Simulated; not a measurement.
The input, for the program:

```yaml
crystal:
  periodic: [false, false, false]
  atoms:
    - {symbol: In, position_ang: [0.000000, 0.000000, 0.000000]}
    - {symbol: H, position_ang: [0.000000, 0.000000, -2.901127]}
    - {symbol: H, position_ang: [0.000000, 0.000000, 2.901127]}
basis:
  gaussian: {orbitals: def2-TZVPP}
total_charge: 1
magnetization: {spin_polarized: false}
correlation: {method: ccsdtq, electrons: all}
accuracy: high
scf: {lower_state_search: off}
```

```sh
$ dft run in.yaml --threads 1 --pin off --events-out ev --progress --plain --max-ram 2393MiB
```

Question: How does this run end?

Answer: Out of memory. The input was made wrong on purpose (too large for memory), so the run isn't a sound calculation of what was asked.
```
these checks for a lower state are left out or cut short: stability, starts, cluster_reference, orbital_swaps, neighbouring_geometries, increment
1288 factors; integrals over basis functions are off by at most 2.7e-9 eV
mean field evaluation 1: about -5166.3130 eV, gradient 4.5e0 eV
mean field evaluation 2: about -5166.3118 eV, gradient 4.5e0 eV
mean field evaluation 4: about -5166.6169 eV, gradient 1.0e0 eV
mean field evaluation 8: about -5166.6402 eV, gradient 8.1e-4 eV
mean field -5166.64017238 eV, -189.8705242606 hartree, gradient 5.8e-8 eV, S^2 0.000000; 0 other end points of the search recorded, 0 dependent functions left out
reference -5166.64017238 eV, -189.8705242606 hartree; 11, 11 occupied and 67, 67 virtual orbitals, 1288 factors
Error: with its amplitudes the run needs 100.90 GiB of memory by its plan, which may be too low or too high, and 2.33 GiB are given
refused for memory
```

Time and hardware: the CCSDTQ/def2-TZVPP run behind this (3 atoms in its input) lasted 37 s of wall time on one thread of Intel Xeon at 2.5 GHz. The host was shared, so the time is rough. The program was a development build.
